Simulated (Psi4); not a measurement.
# P4 (SMILES P12P3P1P23): B2PLYP/cc-pVDZ (density fitting, density fitting for correlation, sweep point 1)

Aim: the vertical ionisation energy of P4 at B2PLYP/cc-pVDZ (density fitting, density fitting for correlation, sweep point 1), from 2 runs. 

The calculation is run with Psi4 1.11.

### 1 Starting point

P4 has 4 atoms, charge 0, and is taken as a singlet. As SMILES, `P12P3P1P23`. Geometry: relaxed at PBE0-D4/def2-TZVP.

Bond lengths: P1–P2 2.184 Å, P1–P3 2.184 Å, P2–P3 2.184 Å, P1–P4 2.184 Å, P2–P4 2.184 Å, P3–P4 2.184 Å. Some angles: P1–P2–P3 60.0°, P1–P2–P4 60.0°, P3–P2–P4 60.0°, P2–P1–P3 60.0°, P2–P1–P4 60.0°, P3–P1–P4 60.0°, P1–P3–P2 60.0°, P1–P3–P4 60.0°, P2–P3–P4 60.0°, P1–P4–P2 60.0°.

### 2 The energy at B2PLYP/cc-pVDZ (density fitting, density fitting for correlation, sweep point 1)

Contents of run.py:

```python
import psi4

psi4.set_memory('1600 MB')
psi4.set_num_threads(1)
psi4.set_output_file('output.dat', False)

mol = psi4.geometry("""
0 1
P     -0.724800    -0.100000     1.119400
P      1.294900     0.109800     0.315700
P     -0.185000    -1.091700    -0.749800
P     -0.385100     1.081900    -0.685200
symmetry c1
""")

psi4.set_options({
    'basis': 'cc-pVDZ',
    'reference': 'rks',
    'puream': True,
    'scf_type': 'df',
    'dft_radial_points': 99,
    'dft_spherical_points': 590,
    'num_frozen_docc': 20,
})

e_tot = psi4.energy('b2plyp')
print(f'b2plyp energy: {e_tot:.10f} Eh')
```

Started as:

```sh
$ python run.py
```

output.dat, shortened:

```text
[...]
  Running in c1 symmetry.
[...]
  Nuclear repulsion =  327.132424195368571
[...]
  Multiplicity = 1
[...]
  Nalpha       = 30
  Nbeta        = 30
[...]
    Number of basis functions: 72
[...]
   @DF-RKS iter   1: -1364.75911104111856    1.65795e-01   2.36761e-03 ADIIS/DIIS
[...]
   @DF-RKS iter   6: -1364.77874926662321   -3.10990e-07   4.91729e-07 DIIS
[...]
    Orbital Energies [Eh]
    ---------------------
    Doubly Occupied:
       1A    -78.308805     2A    -78.308796     3A    -78.308795
       4A    -78.308778     5A     -6.969222     6A     -6.969071
       7A     -6.969066     8A     -6.969054     9A     -5.018656
      10A     -5.018069    11A     -5.018064    12A     -5.018053
      13A     -5.016946    14A     -5.016946    15A     -5.016890
      16A     -5.016884    17A     -5.016882    18A     -5.016717
      19A     -5.016710    20A     -5.016708    21A     -0.926317
      22A     -0.619054    23A     -0.619047    24A     -0.619044
      25A     -0.397084    26A     -0.337180    27A     -0.337172
      28A     -0.337168    29A     -0.306456    30A     -0.306454
[...]
  @DF-RKS Final Energy: -1364.77874926662321
   => Energetics <=
    Nuclear Repulsion Energy =            327.1324241953685714
    One-Electron Energy =               -2539.8940620362236587
    Two-Electron Energy =                 892.3591187102535969
    DFT Exchange-Correlation Energy =     -44.3762301360216256
    Empirical Dispersion Energy =           0.0000000000000000
    VV10 Nonlocal Energy =                  0.0000000000000000
    Total Energy =                      -1364.7787492666232083
[...]
 Multipole Moments:
 ------------------------------------------------------------------------------------
     Multipole            Electronic (a.u.)      Nuclear  (a.u.)        Total (a.u.)
 ------------------------------------------------------------------------------------
 L = 1.  Multiply by 2.5417464519 to convert [e a0] to [Debye]
 Dipole X            :          0.0002074           -0.0000000            0.0002074
 Dipole Y            :          0.0001035           -0.0000000            0.0001035
 Dipole Z            :          0.0000952            0.0000000            0.0000952
 Magnitude           :                                                    0.0002506
[...]
```

The script printed:

```text
b2plyp energy: -1364.9389435867 Eh
```

It took 6.6 s on 1 thread of Intel Xeon 6975P-C (Granite Rapids), shared host; peak memory 0.68 GiB.

### 3 The doublet cation

Contents of p4.py:

```python
import psi4

psi4.set_memory(1600000000)
psi4.set_num_threads(1)
psi4.core.set_output_file('output.dat', False)

geom = psi4.geometry("""
1 2
P     -0.724800    -0.100000     1.119400
P      1.294900     0.109800     0.315700
P     -0.185000    -1.091700    -0.749800
P     -0.385100     1.081900    -0.685200
symmetry c1
""")

options = {'reference': 'uks', 'puream': True, 'scf_type': 'df', 'dft_radial_points': 99, 'dft_spherical_points': 590, 'num_frozen_docc': 20, 'maxiter': 100}
psi4.set_options(options)

energy_value = psi4.energy("b2plyp/cc-pVDZ")
print(f'b2plyp/cc-pVDZ energy: {energy_value:.10f} Eh')
```

Started as:

```sh
$ python p4.py
```

output.dat, shortened:

```text
[...]
  Running in c1 symmetry.
[...]
  Nuclear repulsion =  327.132424195368571
[...]
  Multiplicity = 2
[...]
  Nalpha       = 30
  Nbeta        = 29
[...]
    Number of basis functions: 72
[...]
   @DF-UKS iter   1: -1364.42503856098483    4.99868e-01   1.52410e-03 ADIIS/DIIS
[...]
   @DF-UKS iter  10: -1364.43374224833269   -5.01025e-08   6.38441e-07 DIIS
[...]
   @S^2 Observed:                7.601979744E-01
[...]
    Orbital Energies [Eh]
    ---------------------
    Alpha Occupied:
       1A    -78.551268     2A    -78.551254     3A    -78.551245
       4A    -78.551238     5A     -7.211075     6A     -7.210914
       7A     -7.210903     8A     -7.210896     9A     -5.262485
      10A     -5.262455    11A     -5.262336    12A     -5.262273
      13A     -5.258717    14A     -5.258111    15A     -5.258102
      16A     -5.258082    17A     -5.256889    18A     -5.256813
      19A     -5.256753    20A     -5.256657    21A     -1.173096
      22A     -0.870732    23A     -0.858267    24A     -0.852518
      25A     -0.619127    26A     -0.566720    27A     -0.565860
      28A     -0.564671    29A     -0.557307    30A     -0.533534
    Alpha Virtual:
[...]
  @DF-UKS Final Energy: -1364.43374224833269
   => Energetics <=
    Nuclear Repulsion Energy =            327.1324241953685714
    One-Electron Energy =               -2525.6486600857469966
    Two-Electron Energy =                 878.3198794439603034
    DFT Exchange-Correlation Energy =     -44.2373858019146340
    Empirical Dispersion Energy =           0.0000000000000000
    VV10 Nonlocal Energy =                  0.0000000000000000
    Total Energy =                      -1364.4337422483326918
[...]
 Multipole Moments:
 ------------------------------------------------------------------------------------
     Multipole            Electronic (a.u.)      Nuclear  (a.u.)        Total (a.u.)
 ------------------------------------------------------------------------------------
 L = 1.  Multiply by 2.5417464519 to convert [e a0] to [Debye]
 Dipole X            :         -0.0000046           -0.0000000           -0.0000046
 Dipole Y            :          0.0000639           -0.0000000            0.0000639
 Dipole Z            :         -0.0001090            0.0000000           -0.0001090
 Magnitude           :                                                    0.0001264
[...]
```

On the terminal:

```text
b2plyp/cc-pVDZ energy: -1364.5875928440 Eh
```

Run time: 11 s. Hardware: 1 thread of Intel Xeon 6975P-C (Granite Rapids), shared host; peak memory 0.68 GiB.

### 4 What came out

Level: B2PLYP/cc-pVDZ (density fitting, density fitting for correlation, sweep point 1), 20 core orbitals frozen.

| quantity | value |
| --- | --- |
| singlet P4: total energy | -1364.93894 Eh |
| singlet P4: HOMO energy (SCF part's orbitals) | -8.34 eV |
| singlet P4: LUMO energy (SCF part's orbitals) | 0.75 eV |
| singlet P4: HOMO–LUMO gap (SCF part's orbitals) | 9.09 eV |
| doublet cation: total energy | -1364.58759 Eh |
| doublet cation: HOMO energy (SCF part's orbitals) (highest over α and β) | -14.34 eV |
| doublet cation: LUMO energy (SCF part's orbitals) (lowest over α and β) | -10.44 eV |
| doublet cation: ⟨S²⟩ | 0.760 |
| vertical ionisation energy (to the doublet cation) | 9.561 eV |

What this shows: Removing an electron at fixed nuclei costs 9.56 eV (220 kcal/mol). −ε(HOMO) before ionisation, 8.34 eV, is 1.22 eV below this ionisation energy.
